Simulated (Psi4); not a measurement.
# C3HO (SMILES O=c1[c]c1): a chain of runs

Aim: a structure relaxation (UMP2/6-31+G*), then the harmonic vibrations of C3HO. 

Program for the calculation: Psi4 1.11.

## 1. The system as given

C3HO has 5 atoms, charge 0, and is taken as a doublet. SMILES: `O=c1[c]c1`. Geometry: relaxed at GFN2-xTB. The run starts from this shape.

Bond lengths: O1–C2 1.181 Å, C2–C3 1.431 Å, C2–C4 1.454 Å, C3–C4 1.339 Å, C4–H5 1.065 Å. Angles: O1–C2–C3 156.3°, O1–C2–C4 148.4°, C3–C2–C4 55.3°, C2–C3–C4 63.2°, C2–C4–C3 61.5°, C2–C4–H5 142.3°, C3–C4–H5 156.2°.

## 2. A structure relaxation at UMP2/6-31+G(d) (density fitting, density fitting for correlation, Cartesian functions) (run 1)

c3ho.xyz

```xyz
5
C3HO
O     -0.259320    -0.824240     1.601760
C     -0.084780    -0.526700     0.471990
C      0.113670    -0.752900    -0.927090
C      0.092080     0.522670    -0.519280
H      0.138340     1.581170    -0.627370
```

c3ho.py

```python
import psi4

psi4.set_memory('1600 MB')
psi4.set_num_threads(1)
psi4.set_output_file('output.dat', False)

with open('c3ho.xyz') as f:
    atoms = ''.join(f.readlines()[2:])
geom = psi4.geometry('0 2\n' + atoms + '')

options = {'basis': '6-31+G*', 'reference': 'uhf', 'geom_maxiter': 60, 'freeze_core': True}
psi4.set_options(options)

e = psi4.optimize('mp2', molecule=geom)
print(f'total energy {e:.8f} hartree = {e * 27.211386:.5f} eV')
print(geom.to_string(dtype='xyz', units='Angstrom'))
for k, v in sorted(psi4.core.scalar_variables().items()):
    print(f'{k:45s} {v:18.10f}')
```

Run with:

```
python c3ho.py
```

output.dat:

```text
Psi4 1.11 release

gradient() will perform analytic gradient computation.
    For method 'MP2', SCF Algorithm Type (re)set to DISK_DF.

   => Loading Basis Set <=

    Name: 6-31+G*
    Role: ORBITAL
    Keyword: BASIS

         ---------------------------------------------------------
                                   SCF
                              UHF Reference
                        1 Threads,   1525 MiB Core
         ---------------------------------------------------------

  ==> Geometry <==

    Molecular point group: c1
    Full point group: C1

    Geometry (in Angstrom), charge = 0, multiplicity = 2:

[... 114 lines left out ...]
   @DF-UHF iter  23:  -188.89790317461086   -8.24230e-13   2.92161e-09 DIIS
[... 475 lines left out ...]
                           Total Energy        Delta E     RMS |[F,P]|
[... 54 lines left out ...]
    Total Energy =                       -188.8957425634241645
[... 396 lines left out ...]
   @DF-UHF iter  17:  -188.89523627955435   -4.97096e-11   2.13077e-08 DIIS
[... 331 lines left out ...]
	                                 ==> Convergence Check <==
[... 131 lines left out ...]
    Two-Electron Energy =                 152.9519463268395896
[... 396 lines left out ...]
   @DF-UHF iter  16:  -188.89519559402575   -2.44427e-12   4.81329e-09 DIIS
[... 373 lines left out ...]
	  Convergence Criteria     1.00e-06 *    3.00e-04 *             o    1.20e-03 *             o
[... 4 lines left out ...]
Next Geometry in Ang
	Fragment 1 (Ang)

	    O  -0.2143333428  -0.4288786387   1.3746861010
	    C  -0.0365208401  -0.1444134821   0.2199215787
	    C   0.1665633365  -0.3635255438  -1.2084444444
	    C   0.1397534402   0.9124275117  -0.7691230732
	    H   0.1882986001   1.9887626316  -0.8844458104

    Final optimized geometry and variables:
    Molecular point group: c1
    Full point group: C1

    Geometry (in Angstrom), charge = 0, multiplicity = 2:

    O           -0.214323742507    -0.428605443378     1.374651732173
    C           -0.036503388149    -0.144382148436     0.219816732989
    C            0.166557134738    -0.363706666547    -1.208508953221
    C            0.139812818063     0.912358619071    -0.769349803277
    H            0.188218371696     1.988708118129    -0.884015356983

[set-up sections that repeat, and orbital energies of the middle runs, are left out above]
```

Standard output:

```text
Optimizer: Optimization complete!
total energy -189.44217457 hartree = -5154.98414 eV
5
0 2 C3HO
O                    -0.214323742507    -0.428605443378     1.374651732173
C                    -0.036503388149    -0.144382148436     0.219816732989
C                     0.166557134738    -0.363706666547    -1.208508953221
C                     0.139812818063     0.912358619071    -0.769349803277
H                     0.188218371696     1.988708118129    -0.884015356983

CURRENT CORRELATION ENERGY                         -0.5469789753
CURRENT ENERGY                                   -189.4421745694
CURRENT REFERENCE ENERGY                         -188.8951955940
DD SOLVATION ENERGY                                 0.0000000000
HF KINETIC ENERGY                                 188.2839738870
HF POTENTIAL ENERGY                              -377.1791694810
HF TOTAL ENERGY                                  -188.8951955940
HF VIRIAL RATIO                                     2.0032462758
MP2 CORRELATION ENERGY                             -0.5469789753
MP2 DOUBLES ENERGY                                 -0.5469789753
MP2 OPPOSITE-SPIN CORRELATION ENERGY               -0.3950854671
MP2 SAME-SPIN CORRELATION ENERGY                   -0.1518935082
MP2 SINGLES ENERGY                                  0.0000000000
MP2 TOTAL ENERGY                                 -189.4421745694
NUCLEAR REPULSION ENERGY                           87.8819191699
ONE-ELECTRON ENERGY                              -429.7418774323
OPTIMIZATION ITERATIONS                             5.0000000000
PCM POLARIZATION ENERGY                             0.0000000000
PE ENERGY                                           0.0000000000
SCF ITERATION ENERGY                             -188.8951955940
SCF ITERATIONS                                     23.0000000000
SCF TOTAL ENERGY                                 -188.8951955940
SCS(N)-MP2 CORRELATION ENERGY                      -0.2673325745
SCS(N)-MP2 TOTAL ENERGY                          -189.1625281685
SCS-MP2 CORRELATION ENERGY                         -0.5247337299
SCS-MP2 TOTAL ENERGY                             -189.4199293240
SOS-MP2 CORRELATION ENERGY                         -0.5136111072
SOS-MP2 TOTAL ENERGY                             -189.4088067013
TWO-ELECTRON ENERGY                               152.9647626684
```

Run time: 25 s. Hardware: 1 thread of Intel Xeon Platinum 8488C (Sapphire Rapids), shared host; peak memory 0.67 GiB.

Steps, from the record of the run:

| step | energy from the first frame kept (eV) | largest force (eV/Å) |
| --- | --- | --- |
| 0 | 0.0000 | 2.0226 |
| 1 | -0.0435 | 0.2730 |
| 2 | -0.0452 | 0.1187 |
| 3 | -0.0456 | 0.0469 |
| 4 | -0.0456 | 0.0053 |

After the run. Bond lengths: O1–C2 1.203 Å, C2–C3 1.459 Å, C2–C4 1.458 Å, C3–C4 1.350 Å, C4–H5 1.084 Å. Angles: O1–C2–C3 157.7°, O1–C2–C4 147.2°, C3–C2–C4 55.1°, C2–C3–C4 62.4°, C2–C4–C3 62.5°, C2–C4–H5 142.9°, C3–C4–H5 154.7°.

## 3. The harmonic vibrations at UMP2/6-31+G(d) (density fitting, density fitting for correlation, Cartesian functions) (run 2)

c3ho.xyz

```xyz
5
C3HO
O     -0.262562    -0.818647     1.625491
C     -0.084741    -0.534424     0.470656
C      0.118319    -0.753748    -0.957670
C      0.091575     0.522317    -0.518510
H      0.139981     1.598667    -0.633176
```

job.py

```python
import psi4

psi4.set_memory('1600 MB')
psi4.set_num_threads(1)
psi4.set_output_file('output.dat', False)

with open('c3ho.xyz') as f:
    atoms = ''.join(f.readlines()[2:])
geom = psi4.geometry('0 2\n' + atoms + '')

psi4.set_options(dict(reference='uhf', t=298.15, freeze_core=True, rotational_symmetry_number=1))

energy_value, wavefunction = psi4.frequency("mp2/6-31+G*", return_wfn=True)
print(f'total energy {energy_value:.8f} hartree = {energy_value * 27.211386:.5f} eV')
print('wavenumbers / cm^-1:', wavefunction.frequencies().np.round(1))
for k in ('ZPVE', 'ENTHALPY', 'GIBBS FREE ENERGY'):
    print(f'{k}: {psi4.variable(k):.8f} Eh')
```

Run with:

```
python job.py
```

output.dat:

```text
Psi4 1.11 release

         ----------------------------------------------------------
                                   FINDIF
         ----------------------------------------------------------

  Using finite-differences of gradients to determine vibrational frequencies and
  normal modes. Resulting frequencies are only valid at stationary points.
    Generating geometries for use with 3-point formula.
    Displacement size will be 5.00e-03.
    Number of atoms is 5.
    Number of irreps is 1.
    Number of SALCs is 12.
    Translations projected? 1. Rotations projected? 0.
    Index of SALCs per irrep:
      1 :  0  1  2  3  4  5  6  7  8  9  10  11
    Number of SALCs per irrep:
      Irrep 1: 12
    Number of geometries (including reference) is 25.
    Number of displacements per irrep:
      Irrep 1: 24
 25 displacements needed ...

[... 560 lines left out ...]
   @DF-UHF iter   7:  -188.89512543261071   -3.91200e-05   3.28721e-05 DIIS
[... 559 lines left out ...]
  PCG_CONVERGENCE               => (empty)
[... 616 lines left out ...]
   @S^2 Expected:                7.500000000E-01
[... 744 lines left out ...]
   @DF-UHF iter  14:  -188.89510466817651   -4.97386e-08   9.33970e-07 DIIS
[... 628 lines left out ...]
	DF-SOS-MP2 Total Energy (a.u.)     :  -189.40880826201902
[... 515 lines left out ...]
    Nuclear Repulsion Energy =             87.8751510037293713
[... 734 lines left out ...]
   @DF-UHF iter  20:  -188.89519659676364   -1.71468e-10   3.47613e-08 DIIS
[... 806 lines left out ...]
    Translational S                         37.826 [cal/(mol K)]      158.263 [J/(mol K)]       0.06027908 [mEh/K] (mol. weight = 53.0027 [u], P = 101325.00 [Pa])
[... 49 lines left out ...]
  Gibbs free energy, G = H - T * S
    Electronic contrib to G beyond E_e      -0.411 [kcal/mol]       -1.718 [kJ/mol]      -0.00065446 [Eh]
    Translational contrib to G              -9.797 [kcal/mol]      -40.989 [kJ/mol]      -0.01561175 [Eh]
    Rotational contrib to G                 -5.853 [kcal/mol]      -24.491 [kJ/mol]      -0.00932813 [Eh]
    Vibrational contrib to G                16.210 [kcal/mol]       67.824 [kJ/mol]       0.02583299 [Eh]
  Correction G                               0.150 [kcal/mol]        0.627 [kJ/mol]       0.00023865 [Eh]
  Total G, Gibbs energy at  298.15 [K]                                                 -189.44193592 [Eh]
  *** Absolute Gibbs energy, not a free energy of formation ***

[set-up sections that repeat, and orbital energies of the middle runs, are left out above]
```

On the terminal:

```text
Warning: used thermodynamics relations inappropriate for low-frequency modes: ['480.8433' '503.4607']
total energy -189.44217457 hartree = -5154.98414 eV
wavenumbers / cm^-1: [ 480.8  503.5  760.1  779.8  922.8 1054.8 1524.  2117.  3305.7]
ZPVE: 0.02608179 Eh
ENTHALPY: -189.41159656 Eh
GIBBS FREE ENERGY: -189.44193592 Eh
```

It took 2 min on 1 thread of Intel Xeon Platinum 8488C (Sapphire Rapids), shared host; peak memory 0.7 GiB.

## 4. Results

| quantity | value |
| --- | --- |
| run 1, UMP2/6-31+G*: total energy at the end | -189.44217 Eh |
| run 1, UMP2/6-31+G*: HOMO energy (Hartree–Fock orbitals) (highest over α and β) | -11.02 eV |
| run 1, UMP2/6-31+G*: LUMO energy (Hartree–Fock orbitals) (lowest over α and β) | 0.02 eV |
| run 1, UMP2/6-31+G*: correlation energy (4 core orbitals frozen) | -547.0 mEh |
| run 1, UMP2/6-31+G*: ⟨S²⟩ | 0.776 |
| run 2, UMP2/6-31+G*: correlation energy | -547.0 mEh |
| run 2, UMP2/6-31+G*: lowest harmonic wavenumber | 481 cm⁻¹ |
| run 2, UMP2/6-31+G*: highest harmonic wavenumber | 3306 cm⁻¹ |
| run 2, UMP2/6-31+G*: zero-point energy | 68.5 kJ/mol |
| run 2, UMP2/6-31+G*: ideal-gas entropy at 298.15 K (symmetry number 1 as used) | 63.9 cal/(mol K) |

What this shows: The optimisation (run 1, UMP2/6-31+G*) took 5 steps and changed the energy by -0.046 eV. All 9 modes are real, so the shape is a minimum at this level.
